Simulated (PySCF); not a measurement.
**BP⁻: the SCF solver's settings**

Do solver options change the result for BP⁻, or only the number of cycles?

Computed with PySCF 2.14.0. Level: each script names its method and basis.

7 further runs of the same task are left out: 7 that didn't finish.

**1. Where the work starts**

BP⁻: 2 atoms, charge -1, spin multiplicity 2.

Bond lengths: B1–P2 1.782 Å.

**2. The base run**

Contents of input.py:

```python
from pyscf import gto, scf, cc

mol = gto.M(
    atom='B 0 0 0; P 0 0 1.782',
    basis='crenbl',
    ecp={'B': 'crenbl', 'P': 'crenbl'},
    charge=-1,
    spin=1,
    symmetry=True,
    verbose=4,
)
mf = scf.UHF(mol)
mf = mf.newton()
mf.kernel()
mycc = cc.CCSD(mf)
mycc.kernel()
e = mycc.ipccsd(nroots=8)[0]
print('roots (eV) =', (e*27.211386).round(3))
mf.dip_moment()
print('orbital energies (hartree):', [e[max(0, n-3):n+3].round(4) for e, n in zip(mf.mo_energy, mol.nelec)])
```

Command:

```console
> OMP_NUM_THREADS=1 python input.py
```

Its log is not repeated here.

It gives: E(SCF) = -8.964579 Eh, 5 macro-iterations, E(CCSD) − E(SCF) = -0.12019 Eh, ⟨S²⟩ = 1.517, ionisation roots 2.132, 2.132, 2.339, 2.339, 2.603 eV.

⟨S²⟩ = 1.52 against 0.75 for a pure state: the determinant is spin-contaminated. The bond length is a typed value, not an optimised one. The dipole of an ion depends on the origin.

**3. DIIS space 2**

Variant 1 changes DIIS space: default → 2.

Edit input.py of step 2 so:

```diff
@@ -12,2 +12,3 @@
 mf = scf.UHF(mol)
+mf.diis_space = 2
 mf = mf.newton()
```

Command:

```console
> OMP_NUM_THREADS=1 python input.py
```

Output:

```text
[lines on the frontier levels of each cycle are left out]
PySCF version 2.14.0

[INPUT] verbose = 4
[INPUT] num. atoms = 2
[INPUT] num. electrons = 9
[INPUT] charge = -1
[INPUT] spin (= nelec alpha-beta = 2S) = 1
[INPUT] symmetry True subgroup None
[INPUT] Mole.unit = angstrom
[INPUT] Symbol           X                Y                Z      unit          X                Y                Z       unit  Magmom
[INPUT]  1 B      0.000000000000   0.000000000000   0.000000000000 AA    0.000000000000   0.000000000000   0.000000000000 Bohr   0.0
[INPUT]  2 P      0.000000000000   0.000000000000   1.782000000000 AA    0.000000000000   0.000000000000   3.367491953975 Bohr   0.0

nuclear repulsion = 4.45435362727273
point group symmetry = Coov
symmetry origin: [0.         0.         2.52561897]
symmetry axis x: [1. 0. 0.]
symmetry axis y: [0. 1. 0.]
symmetry axis z: [0. 0. 1.]
num. orbitals of irrep A1 = 16
num. orbitals of irrep E1x = 8
num. orbitals of irrep E1y = 8
number of shells = 16
number of NR pGTOs = 32
number of NR cGTOs = 32
basis = crenbl
ecp = {'B': 'crenbl', 'P': 'crenbl'}
Freeze 0 electrons in irreps []
    9 free electrons in irreps A1 E1x E1y

******** <class 'pyscf.soscf.newton_ah.SecondOrderSymAdaptedUHF'> ********
method = SecondOrderSymAdaptedUHF
initial guess = minao
damping factor = 0
level_shift factor = 0
DIIS = <class 'pyscf.scf.diis.CDIIS'>
diis_start_cycle = 1
diis_space = 2
diis_damp = 0
SCF conv_tol = 1e-09
SCF conv_tol_grad = None
SCF max_cycles = 50
direct_scf = True
direct_scf_tol = 1e-13
number electrons alpha = 5  beta = 4
******** <class 'pyscf.scf.uhf_symm.SymAdaptedUHF'> Newton solver flags ********
SCF tol = 1e-09
conv_tol_grad = None
max. SCF cycles = 50
direct_scf = True
direct_scf_tol = 1e-13
max_cycle_inner = 12
max_stepsize = 0.05
ah_start_tol = 1e+09
ah_level_shift = 0
ah_conv_tol = 1e-12
ah_lindep = 1e-14
ah_start_cycle = 1
ah_max_cycle = 40
ah_grad_trust_region = 2.5
kf_interval = 4
kf_trust_region = 5
canonicalization = True
Set conv_tol_grad to 3.16228e-05

Initial guess E= -8.88345588292957  |g|= 0.378157
macro= 0  E= -8.95092597443707  delta_E= -0.0674701  |g|= 0.114886  3 KF 19 JK
macro= 1  E= -8.95970652865762  delta_E= -0.00878055  |g|= 0.0329652  4 KF 22 JK
macro= 2  E= -8.96455920732505  delta_E= -0.00485268  |g|= 0.00533335  3 KF 9 JK
macro= 3  E= -8.96457921013017  delta_E= -2.00028e-05  |g|= 0.000284601  2 KF 9 JK
macro= 4  E= -8.96457921013023  delta_E= -5.86198e-14  |g|= 7.59578e-06  1 KF 2 JK
Canonicalize SCF orbitals
macro X = 5  E=-8.96457921013023  |g|= 7.59578e-06  total 14 KF 67 JK
converged SCF energy = -8.96457921013023  <S^2> = 1.5167258  2S+1 = 2.6583648

******** <class 'pyscf.cc.uccsd.UCCSD'> ********
CC2 = 0
CCSD nocc = (np.int64(5), np.int64(4)), nmo = (32, 32)
max_cycle = 50
direct = 0
conv_tol = 1e-07
conv_tol_normt = 1e-06
diis_space = 6
diis_start_cycle = 0
diis_start_energy_diff = 1e+09
Init t2, MP2 energy = -0.0839269526299083
Init E_corr(UCCSD) = -0.0839269526647095
cycle = 1  E_corr(UCCSD) = -0.0935743115496068  dE = -0.00964735888  norm(t1,t2) = 0.101109
cycle = 2  E_corr(UCCSD) = -0.100415402723399  dE = -0.00684109117  norm(t1,t2) = 0.0676197
cycle = 3  E_corr(UCCSD) = -0.113954378073115  dE = -0.0135389753  norm(t1,t2) = 0.0555625
cycle = 4  E_corr(UCCSD) = -0.118989681977441  dE = -0.0050353039  norm(t1,t2) = 0.0231239
cycle = 5  E_corr(UCCSD) = -0.119248530997447  dE = -0.00025884902  norm(t1,t2) = 0.0110439
cycle = 6  E_corr(UCCSD) = -0.120047378805826  dE = -0.000798847808  norm(t1,t2) = 0.00521957
cycle = 7  E_corr(UCCSD) = -0.120016521668882  dE = 3.08571369e-05  norm(t1,t2) = 0.00332212
cycle = 8  E_corr(UCCSD) = -0.120129137176361  dE = -0.000112615507  norm(t1,t2) = 0.00181992
cycle = 9  E_corr(UCCSD) = -0.120208541439565  dE = -7.94042632e-05  norm(t1,t2) = 0.000720942
cycle = 10  E_corr(UCCSD) = -0.120208723413765  dE = -1.819742e-07  norm(t1,t2) = 0.000270134
cycle = 11  E_corr(UCCSD) = -0.120205686535624  dE = 3.03687814e-06  norm(t1,t2) = 0.000161688
cycle = 12  E_corr(UCCSD) = -0.120194348304228  dE = 1.13382314e-05  norm(t1,t2) = 7.4821e-05
cycle = 13  E_corr(UCCSD) = -0.120191008070557  dE = 3.34023367e-06  norm(t1,t2) = 2.6553e-05
cycle = 14  E_corr(UCCSD) = -0.120191060761951  dE = -5.2691394e-08  norm(t1,t2) = 7.74725e-06
cycle = 15  E_corr(UCCSD) = -0.120191127166308  dE = -6.64043566e-08  norm(t1,t2) = 2.85078e-06
cycle = 16  E_corr(UCCSD) = -0.120191220349407  dE = -9.31830994e-08  norm(t1,t2) = 1.1938e-06
cycle = 17  E_corr(UCCSD) = -0.120191232339132  dE = -1.1989725e-08  norm(t1,t2) = 6.7344e-07
UCCSD converged
E(UCCSD) = -9.084770442469363  E_corr = -0.1201912323391325

******** <class 'pyscf.cc.eom_uccsd.EOMIP'> ********
max_space = 20
max_cycle = 50
conv_tol = 1e-07
partition = None
EOM-CCSD root 0 E = 0.07836242980178523  qpwt = 0.928083  conv = True
EOM-CCSD root 1 E = 0.07836243436088139  qpwt = 0.928083  conv = True
EOM-CCSD root 2 E = 0.08596228188634365  qpwt = 0.952891  conv = True
EOM-CCSD root 3 E = 0.08596228188634394  qpwt = 0.952891  conv = True
EOM-CCSD root 4 E = 0.09565829349247724  qpwt = 0.90056  conv = True
EOM-CCSD root 5 E = 0.1687639468433572  qpwt = 0.860647  conv = True
EOM-CCSD root 6 E = 0.1740292986263454  qpwt = 0.0201243  conv = True
EOM-CCSD root 7 E = 0.1740292986263456  qpwt = 0.0201243  conv = True
roots (eV) = [2.132 2.132 2.339 2.339 2.603 4.592 4.736 4.736]

WARN: System has nonzero charge -1; the dipole moment is origin-dependent.
Location of origin: [0. 0. 0.]

Dipole moment(X, Y, Z, Debye):  0.00000,  0.00000, -4.81693
orbital energies (hartree): [array([-0.1342, -0.0848, -0.0848,  0.3105,  0.3105,  0.3416]), array([-0.2006, -0.1126, -0.1126,  0.2526,  0.3591,  0.3591])]
```

Run time: 3.4 s. Hardware: 1 thread of Arm Neoverse N1, shared host.

Result: E(SCF) = -8.964579 Eh (no change), 5 macro-iterations, E(CCSD) − E(SCF) = -0.12019 Eh, ⟨S²⟩ = 1.517, ionisation roots 2.132, 2.132, 2.339, 2.339, 2.603 eV.

**4. Convergence threshold 1e-05 hartree**

Variant 2 changes convergence threshold: default → 1e-05 hartree.

Edit input.py of step 2 so:

```diff
@@ -12,2 +12,3 @@
 mf = scf.UHF(mol)
+mf.conv_tol = 1e-05
 mf = mf.newton()
```

Command:

```console
> OMP_NUM_THREADS=1 python input.py
```

Output:

```text
[... 37 set-up lines left out, the same as in an earlier log ...]
diis_space = 8
[... 1 set-up line left out, the same as in an earlier log ...]
SCF conv_tol = 1e-05
[... 6 set-up lines left out, the same as in an earlier log ...]
SCF tol = 1e-05
[... 16 set-up lines left out, the same as in an earlier log ...]
Set conv_tol_grad to 0.00316228
[... 10 set-up lines left out, the same as in an earlier log ...]
macro= 0  E= -8.95092597443707  delta_E= -0.0674701  |g|= 0.114886  3 KF 19 JK
macro= 1  E= -8.95970652865762  delta_E= -0.00878055  |g|= 0.0329652  4 KF 22 JK
macro= 2  E= -8.96455920732654  delta_E= -0.00485268  |g|= 0.00533335  2 KF 7 JK
macro= 3  E= -8.96457873866394  delta_E= -1.95313e-05  |g|= 0.00152916  1 KF 4 JK
macro= 4  E= -8.96457873995004  delta_E= -1.2861e-09  |g|= 0.000564092  1 KF 2 JK
Canonicalize SCF orbitals
macro X = 5  E=-8.96457873995004  |g|= 0.000564092  total 12 KF 60 JK
converged SCF energy = -8.96457873995004  <S^2> = 1.5175991  2S+1 = 2.6590217

******** <class 'pyscf.cc.uccsd.UCCSD'> ********
CC2 = 0
CCSD nocc = (np.int64(5), np.int64(4)), nmo = (32, 32)
max_cycle = 50
direct = 0
conv_tol = 1e-07
conv_tol_normt = 1e-06
diis_space = 6
diis_start_cycle = 0
diis_start_energy_diff = 1e+09
Init t2, MP2 energy = -0.0838755829274424
Init E_corr(UCCSD) = -0.0838758542934144
cycle = 1  E_corr(UCCSD) = -0.0935253561737839  dE = -0.00964950188  norm(t1,t2) = 0.101144
cycle = 2  E_corr(UCCSD) = -0.10037130931719  dE = -0.00684595314  norm(t1,t2) = 0.0676762
cycle = 3  E_corr(UCCSD) = -0.113940565639335  dE = -0.0135692563  norm(t1,t2) = 0.0556092
cycle = 4  E_corr(UCCSD) = -0.118983552763348  dE = -0.00504298712  norm(t1,t2) = 0.0231282
cycle = 5  E_corr(UCCSD) = -0.119240209558953  dE = -0.000256656796  norm(t1,t2) = 0.011044
cycle = 6  E_corr(UCCSD) = -0.120040172519188  dE = -0.00079996296  norm(t1,t2) = 0.00522577
cycle = 7  E_corr(UCCSD) = -0.120010719183771  dE = 2.94533354e-05  norm(t1,t2) = 0.00332941
cycle = 8  E_corr(UCCSD) = -0.120123465690583  dE = -0.000112746507  norm(t1,t2) = 0.00182408
cycle = 9  E_corr(UCCSD) = -0.120203258344177  dE = -7.97926536e-05  norm(t1,t2) = 0.00072193
cycle = 10  E_corr(UCCSD) = -0.120203405879755  dE = -1.47535578e-07  norm(t1,t2) = 0.000270277
cycle = 11  E_corr(UCCSD) = -0.120200265050456  dE = 3.1408293e-06  norm(t1,t2) = 0.000161845
cycle = 12  E_corr(UCCSD) = -0.120188855615511  dE = 1.14094349e-05  norm(t1,t2) = 7.49688e-05
cycle = 13  E_corr(UCCSD) = -0.12018550277245  dE = 3.35284306e-06  norm(t1,t2) = 2.65397e-05
cycle = 14  E_corr(UCCSD) = -0.120185569344387  dE = -6.6571937e-08  norm(t1,t2) = 7.7586e-06
cycle = 15  E_corr(UCCSD) = -0.12018564293739  dE = -7.3593004e-08  norm(t1,t2) = 2.88669e-06
cycle = 16  E_corr(UCCSD) = -0.120185742337462  dE = -9.94000717e-08  norm(t1,t2) = 1.22684e-06
cycle = 17  E_corr(UCCSD) = -0.120185758175243  dE = -1.58377811e-08  norm(t1,t2) = 6.99158e-07
UCCSD converged
E(UCCSD) = -9.084764498125287  E_corr = -0.1201857581752434

******** <class 'pyscf.cc.eom_uccsd.EOMIP'> ********
max_space = 20
max_cycle = 50
conv_tol = 1e-07
partition = None
EOM-CCSD root 0 E = 0.07836101138745427  qpwt = 0.928041  conv = True
EOM-CCSD root 1 E = 0.07836101609801152  qpwt = 0.928041  conv = True
EOM-CCSD root 2 E = 0.08596121916760825  qpwt = 0.952901  conv = True
EOM-CCSD root 3 E = 0.08596121916760849  qpwt = 0.952901  conv = True
EOM-CCSD root 4 E = 0.0956609443081871  qpwt = 0.900569  conv = True
EOM-CCSD root 5 E = 0.1687598601003154  qpwt = 0.860663  conv = True
EOM-CCSD root 6 E = 0.1740609924302273  qpwt = 0.0201181  conv = True
EOM-CCSD root 7 E = 0.1740609924302286  qpwt = 0.0201181  conv = True
roots (eV) = [2.132 2.132 2.339 2.339 2.603 4.592 4.736 4.736]

WARN: System has nonzero charge -1; the dipole moment is origin-dependent.
Location of origin: [0. 0. 0.]

Dipole moment(X, Y, Z, Debye):  0.00000,  0.00000, -4.81105
orbital energies (hartree): [array([-0.1342, -0.0848, -0.0848,  0.3105,  0.3105,  0.3416]), array([-0.2007, -0.1127, -0.1127,  0.2527,  0.3592,  0.3592])]
```

Run time: 3.3 s. Hardware: 1 thread of Arm Neoverse N1, shared host.

This run: E(SCF) = -8.964579 Eh (no change), 5 macro-iterations, E(CCSD) − E(SCF) = -0.12019 Eh, ⟨S²⟩ = 1.518, ionisation roots 2.132, 2.132, 2.339, 2.339, 2.603 eV.

**5. Level shift 0.3 hartree**

Variant 3 changes level shift: none → 0.3 hartree.

Edit input.py of step 2 so:

```diff
@@ -12,2 +12,3 @@
 mf = scf.UHF(mol)
+mf.level_shift = 0.3
 mf = mf.newton()
```

Command:

```console
> OMP_NUM_THREADS=1 python input.py
```

Output:

```text
[... 34 set-up lines left out, the same as in an earlier log ...]
level_shift factor = 0.3
[... 39 set-up lines left out, the same as in an earlier log ...]
macro= 0  E= -8.95092597443707  delta_E= -0.0674701  |g|= 0.114886  3 KF 19 JK
macro= 1  E= -8.95970652865762  delta_E= -0.00878055  |g|= 0.0329652  4 KF 22 JK
macro= 2  E= -8.96455920732505  delta_E= -0.00485268  |g|= 0.00533335  3 KF 9 JK
macro= 3  E= -8.96457921013017  delta_E= -2.00028e-05  |g|= 0.000284601  2 KF 9 JK
macro= 4  E= -8.96457921013023  delta_E= -5.86198e-14  |g|= 7.59578e-06  1 KF 2 JK
Canonicalize SCF orbitals
macro X = 5  E=-8.96457921013023  |g|= 7.59578e-06  total 14 KF 67 JK
converged SCF energy = -8.96457921013023  <S^2> = 1.5167258  2S+1 = 2.6583648

******** <class 'pyscf.cc.uccsd.UCCSD'> ********
CC2 = 0
CCSD nocc = (np.int64(5), np.int64(4)), nmo = (32, 32)
max_cycle = 50
direct = 0
conv_tol = 1e-07
conv_tol_normt = 1e-06
diis_space = 6
diis_start_cycle = 0
diis_start_energy_diff = 1e+09
Init t2, MP2 energy = -0.0839269526299083
Init E_corr(UCCSD) = -0.0839269526647095
cycle = 1  E_corr(UCCSD) = -0.0935743115496068  dE = -0.00964735888  norm(t1,t2) = 0.101109
cycle = 2  E_corr(UCCSD) = -0.100415402723399  dE = -0.00684109117  norm(t1,t2) = 0.0676197
cycle = 3  E_corr(UCCSD) = -0.113954378073115  dE = -0.0135389753  norm(t1,t2) = 0.0555625
cycle = 4  E_corr(UCCSD) = -0.118989681977441  dE = -0.0050353039  norm(t1,t2) = 0.0231239
cycle = 5  E_corr(UCCSD) = -0.119248530997447  dE = -0.00025884902  norm(t1,t2) = 0.0110439
cycle = 6  E_corr(UCCSD) = -0.120047378805826  dE = -0.000798847808  norm(t1,t2) = 0.00521957
cycle = 7  E_corr(UCCSD) = -0.120016521668882  dE = 3.08571369e-05  norm(t1,t2) = 0.00332212
cycle = 8  E_corr(UCCSD) = -0.120129137176361  dE = -0.000112615507  norm(t1,t2) = 0.00181992
cycle = 9  E_corr(UCCSD) = -0.120208541439565  dE = -7.94042632e-05  norm(t1,t2) = 0.000720942
cycle = 10  E_corr(UCCSD) = -0.120208723413765  dE = -1.819742e-07  norm(t1,t2) = 0.000270134
cycle = 11  E_corr(UCCSD) = -0.120205686535624  dE = 3.03687814e-06  norm(t1,t2) = 0.000161688
cycle = 12  E_corr(UCCSD) = -0.120194348304228  dE = 1.13382314e-05  norm(t1,t2) = 7.4821e-05
cycle = 13  E_corr(UCCSD) = -0.120191008070557  dE = 3.34023367e-06  norm(t1,t2) = 2.6553e-05
cycle = 14  E_corr(UCCSD) = -0.120191060761951  dE = -5.2691394e-08  norm(t1,t2) = 7.74725e-06
cycle = 15  E_corr(UCCSD) = -0.120191127166308  dE = -6.64043566e-08  norm(t1,t2) = 2.85078e-06
cycle = 16  E_corr(UCCSD) = -0.120191220349407  dE = -9.31830994e-08  norm(t1,t2) = 1.1938e-06
cycle = 17  E_corr(UCCSD) = -0.120191232339132  dE = -1.1989725e-08  norm(t1,t2) = 6.7344e-07
UCCSD converged
E(UCCSD) = -9.084770442469363  E_corr = -0.1201912323391325

******** <class 'pyscf.cc.eom_uccsd.EOMIP'> ********
max_space = 20
max_cycle = 50
conv_tol = 1e-07
partition = None
EOM-CCSD root 0 E = 0.07836242980178523  qpwt = 0.928083  conv = True
EOM-CCSD root 1 E = 0.07836243436088139  qpwt = 0.928083  conv = True
EOM-CCSD root 2 E = 0.08596228188634365  qpwt = 0.952891  conv = True
EOM-CCSD root 3 E = 0.08596228188634394  qpwt = 0.952891  conv = True
EOM-CCSD root 4 E = 0.09565829349247724  qpwt = 0.90056  conv = True
EOM-CCSD root 5 E = 0.1687639468433572  qpwt = 0.860647  conv = True
EOM-CCSD root 6 E = 0.1740292986263454  qpwt = 0.0201243  conv = True
EOM-CCSD root 7 E = 0.1740292986263456  qpwt = 0.0201243  conv = True
roots (eV) = [2.132 2.132 2.339 2.339 2.603 4.592 4.736 4.736]

WARN: System has nonzero charge -1; the dipole moment is origin-dependent.
Location of origin: [0. 0. 0.]

Dipole moment(X, Y, Z, Debye):  0.00000,  0.00000, -4.81693
orbital energies (hartree): [array([-0.1342, -0.0848, -0.0848,  0.3105,  0.3105,  0.3416]), array([-0.2006, -0.1126, -0.1126,  0.2526,  0.3591,  0.3591])]
```

Run time: 3.3 s. Hardware: 1 thread of Arm Neoverse N1, shared host.

Result: E(SCF) = -8.964579 Eh (no change), 5 macro-iterations, E(CCSD) − E(SCF) = -0.12019 Eh, ⟨S²⟩ = 1.517, ionisation roots 2.132, 2.132, 2.339, 2.339, 2.603 eV.

**6. Level shift 0.5 hartree**

Variant 4 changes level shift: none → 0.5 hartree.

Edit input.py of step 2 so:

```diff
@@ -12,2 +12,3 @@
 mf = scf.UHF(mol)
+mf.level_shift = 0.5
 mf = mf.newton()
```

Command:

```console
> OMP_NUM_THREADS=1 python input.py
```

Output:

```text
[... 34 set-up lines left out, the same as in an earlier log ...]
level_shift factor = 0.5
[... 39 set-up lines left out, the same as in an earlier log ...]
macro= 0  E= -8.95092597443707  delta_E= -0.0674701  |g|= 0.114886  3 KF 19 JK
macro= 1  E= -8.95970652865762  delta_E= -0.00878055  |g|= 0.0329652  4 KF 22 JK
macro= 2  E= -8.96455920732505  delta_E= -0.00485268  |g|= 0.00533335  3 KF 9 JK
macro= 3  E= -8.96457921013017  delta_E= -2.00028e-05  |g|= 0.000284601  2 KF 9 JK
macro= 4  E= -8.96457921013023  delta_E= -5.86198e-14  |g|= 7.59578e-06  1 KF 2 JK
Canonicalize SCF orbitals
macro X = 5  E=-8.96457921013023  |g|= 7.59578e-06  total 14 KF 67 JK
converged SCF energy = -8.96457921013023  <S^2> = 1.5167258  2S+1 = 2.6583648

******** <class 'pyscf.cc.uccsd.UCCSD'> ********
CC2 = 0
CCSD nocc = (np.int64(5), np.int64(4)), nmo = (32, 32)
max_cycle = 50
direct = 0
conv_tol = 1e-07
conv_tol_normt = 1e-06
diis_space = 6
diis_start_cycle = 0
diis_start_energy_diff = 1e+09
Init t2, MP2 energy = -0.0839269526299083
Init E_corr(UCCSD) = -0.0839269526647095
cycle = 1  E_corr(UCCSD) = -0.0935743115496068  dE = -0.00964735888  norm(t1,t2) = 0.101109
cycle = 2  E_corr(UCCSD) = -0.100415402723399  dE = -0.00684109117  norm(t1,t2) = 0.0676197
cycle = 3  E_corr(UCCSD) = -0.113954378073115  dE = -0.0135389753  norm(t1,t2) = 0.0555625
cycle = 4  E_corr(UCCSD) = -0.118989681977441  dE = -0.0050353039  norm(t1,t2) = 0.0231239
cycle = 5  E_corr(UCCSD) = -0.119248530997447  dE = -0.00025884902  norm(t1,t2) = 0.0110439
cycle = 6  E_corr(UCCSD) = -0.120047378805826  dE = -0.000798847808  norm(t1,t2) = 0.00521957
cycle = 7  E_corr(UCCSD) = -0.120016521668882  dE = 3.08571369e-05  norm(t1,t2) = 0.00332212
cycle = 8  E_corr(UCCSD) = -0.120129137176361  dE = -0.000112615507  norm(t1,t2) = 0.00181992
cycle = 9  E_corr(UCCSD) = -0.120208541439565  dE = -7.94042632e-05  norm(t1,t2) = 0.000720942
cycle = 10  E_corr(UCCSD) = -0.120208723413765  dE = -1.819742e-07  norm(t1,t2) = 0.000270134
cycle = 11  E_corr(UCCSD) = -0.120205686535624  dE = 3.03687814e-06  norm(t1,t2) = 0.000161688
cycle = 12  E_corr(UCCSD) = -0.120194348304228  dE = 1.13382314e-05  norm(t1,t2) = 7.4821e-05
cycle = 13  E_corr(UCCSD) = -0.120191008070557  dE = 3.34023367e-06  norm(t1,t2) = 2.6553e-05
cycle = 14  E_corr(UCCSD) = -0.120191060761951  dE = -5.2691394e-08  norm(t1,t2) = 7.74725e-06
cycle = 15  E_corr(UCCSD) = -0.120191127166308  dE = -6.64043566e-08  norm(t1,t2) = 2.85078e-06
cycle = 16  E_corr(UCCSD) = -0.120191220349407  dE = -9.31830994e-08  norm(t1,t2) = 1.1938e-06
cycle = 17  E_corr(UCCSD) = -0.120191232339132  dE = -1.1989725e-08  norm(t1,t2) = 6.7344e-07
UCCSD converged
E(UCCSD) = -9.084770442469363  E_corr = -0.1201912323391325

******** <class 'pyscf.cc.eom_uccsd.EOMIP'> ********
max_space = 20
max_cycle = 50
conv_tol = 1e-07
partition = None
EOM-CCSD root 0 E = 0.07836242980178523  qpwt = 0.928083  conv = True
EOM-CCSD root 1 E = 0.07836243436088139  qpwt = 0.928083  conv = True
EOM-CCSD root 2 E = 0.08596228188634365  qpwt = 0.952891  conv = True
EOM-CCSD root 3 E = 0.08596228188634394  qpwt = 0.952891  conv = True
EOM-CCSD root 4 E = 0.09565829349247724  qpwt = 0.90056  conv = True
EOM-CCSD root 5 E = 0.1687639468433572  qpwt = 0.860647  conv = True
EOM-CCSD root 6 E = 0.1740292986263454  qpwt = 0.0201243  conv = True
EOM-CCSD root 7 E = 0.1740292986263456  qpwt = 0.0201243  conv = True
roots (eV) = [2.132 2.132 2.339 2.339 2.603 4.592 4.736 4.736]

WARN: System has nonzero charge -1; the dipole moment is origin-dependent.
Location of origin: [0. 0. 0.]

Dipole moment(X, Y, Z, Debye):  0.00000,  0.00000, -4.81693
orbital energies (hartree): [array([-0.1342, -0.0848, -0.0848,  0.3105,  0.3105,  0.3416]), array([-0.2006, -0.1126, -0.1126,  0.2526,  0.3591,  0.3591])]
```

Run time: 3.3 s. Hardware: 1 thread of Arm Neoverse N1, shared host.

This run: E(SCF) = -8.964579 Eh (no change), 5 macro-iterations, E(CCSD) − E(SCF) = -0.12019 Eh, ⟨S²⟩ = 1.517, ionisation roots 2.132, 2.132, 2.339, 2.339, 2.603 eV.

**7. Comparison**

```
                                run  E(SCF) (hartree)  from base (eV)   cycles  gap, α spin (eV)                                   after the SCF
                               base         -8.964579               0  5 macro             10.76  CCSD correlation -3.271 eV, first root 2.13 eV
                       DIIS space 2         -8.964579          0.0000  5 macro             10.76  CCSD correlation -3.271 eV, first root 2.13 eV
convergence threshold 1e-05 hartree         -8.964579          0.0000  5 macro             10.76  CCSD correlation -3.270 eV, first root 2.13 eV
            level shift 0.3 hartree         -8.964579          0.0000  5 macro             10.76  CCSD correlation -3.271 eV, first root 2.13 eV
            level shift 0.5 hartree         -8.964579          0.0000  5 macro             10.76  CCSD correlation -3.271 eV, first root 2.13 eV
```

Wall time on 1 thread of Arm Neoverse N1, shared host, start-up included: base 3.5 s; DIIS space 2 3.4 s; convergence threshold 1e-05 hartree 3.3 s; level shift 0.3 hartree 3.3 s; level shift 0.5 hartree 3.3 s.

Distance from each run's final energy (log10 hartree) by cycle:

```
                                run  cycle 1  cycle 2  cycle 3  cycle 5  cycle 8  cycle 12
                               base     -1.9     -2.3     -4.7    < -11     done      done
                       DIIS space 2     -1.9     -2.3     -4.7    < -11     done      done
convergence threshold 1e-05 hartree     -1.9     -2.3     -4.7    < -11     done      done
            level shift 0.3 hartree     -1.9     -2.3     -4.7    < -11     done      done
            level shift 0.5 hartree     -1.9     -2.3     -4.7    < -11     done      done
```

In words: The SCF energy stays the same, to the digits that matter, with DIIS space 2 or convergence threshold 1e-05 hartree or level shift 0.3 hartree or level shift 0.5 hartree. The cycles with DIIS space 2 or level shift 0.3 hartree or level shift 0.5 hartree repeat those of the base digit for digit, so the setting never acted.
